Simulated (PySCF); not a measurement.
**UPBE0/STO-6G run of SiHF2 (SMILES F[SiH]F)**

What is the vertical ionisation energy of SiHF2 at UPBE0/STO-6G? 

Program for the calculation: PySCF 2.14.0.

15 further runs of the same task are left out: 5 that didn't finish, 10 set aside as unsound or not needed.

### Step 1. The molecule

SiHF2 has 4 atoms, charge 0, and is taken as a doublet. SMILES: `F[SiH]F`. The coordinates come from a GFN2-xTB relaxation.

Bond lengths: F1–Si2 1.606 Å, Si2–F3 1.606 Å, Si2–H4 1.439 Å. Angles: F1–Si2–F3 100.4°, F1–Si2–H4 108.7°, F3–Si2–H4 108.6°.

### Step 2. A single-point energy at UPBE0/STO-6G

Contents of run.py:

```python
from pyscf import gto, dft

system = gto.M(
    atom='F 1.226950 0.652980 -0.410280; Si -0.028060 -0.342890 -0.301090; F -1.234200 0.716240 -0.252780; H 0.035310 -1.026330 0.964150',
    verbose=3,
    charge=0,
    max_memory=1860,
    basis='sto-6g',
    spin=1,
)

myscf = dft.UKS(system)
myscf.xc = 'pbe0'
myscf.conv_tol = 1e-10
myscf.grids.level = 5
myscf.kernel()
if not myscf.converged:
    myscf = myscf.newton().run(myscf.mo_coeff, myscf.mo_occ)

e_final = myscf.e_tot
print(f'total energy: {e_final:.8f} hartree')
```

Started as:

```console
$ OMP_NUM_THREADS=1 python run.py
```

Output:

```text
WARN: HOMO -0.157917618371498 >= LUMO -0.157917618371497

converged SCF energy = -487.367765573226  <S^2> = 0.75170059  2S+1 = 2.0016999
total energy: -487.36776557 hartree
```

It took 4.5 s on 1 thread of Arm Neoverse V2, shared host; peak memory 0.21 GiB.

### Step 3. The singlet cation, same level

Contents of job.py:

```python
from pyscf import gto, dft

mol = gto.M(
    atom='''
F      2.318599     1.233953    -0.775317
Si    -0.053026    -0.647968    -0.568978
F     -2.332300     1.353497    -0.477685
H      0.066726    -1.939483     1.821979
''',
    spin=0,
    unit='bohr',
    basis='sto-6g',
    max_memory=1860,
    verbose=3,
    charge=1,
)

myscf = dft.RKS(mol)
myscf.xc = 'pbe0'
myscf.conv_tol = 1e-10
myscf.grids.level = 5
myscf.kernel()
if not myscf.converged:
    myscf = myscf.newton().run(myscf.mo_coeff, myscf.mo_occ)

e_final = myscf.e_tot
print('E(%s) = %.9f' % ('PBE0', e_final))
```

Started as:

```console
$ OMP_NUM_THREADS=1 python job.py
```

Output:

```text
converged SCF energy = -487.135882922917
E(PBE0) = -487.135882923
```

Run time: 3 s. Hardware: 1 thread of Arm Neoverse V2, shared host; peak memory 0.2 GiB.

### Step 4. Outcome

At UPBE0/STO-6G:

| quantity | value |
| --- | --- |
| doublet SiHF2: total energy | -487.36777 Eh |
| doublet SiHF2: dipole moment | 1.08 D |
| doublet SiHF2: HOMO energy (highest over α and β) | -2.77 eV |
| doublet SiHF2: LUMO energy (lowest over α and β) | 1.07 eV |
| doublet SiHF2: ⟨S²⟩ | 0.752 |
| singlet cation: total energy | -487.13588 Eh |
| singlet cation: HOMO energy | -15.32 eV |
| singlet cation: LUMO energy | -9.76 eV |
| singlet cation: HOMO–LUMO gap | 5.56 eV |
| vertical ionisation energy (to the singlet cation) | 6.310 eV |

The vertical ionisation energy comes to 6.31 eV (146 kcal/mol). Only the singlet of the ionised species was computed; a triplet could lie lower. In a minimal basis such a difference can be off by several eV, whatever the method. Mulliken charges (doublet SiHF2) run from -0.25 on F1 to +0.65 on Si2; they depend strongly on the basis. Mulliken charges (singlet cation) run from -0.08 on F1 to +1.11 on Si2; they depend strongly on the basis.
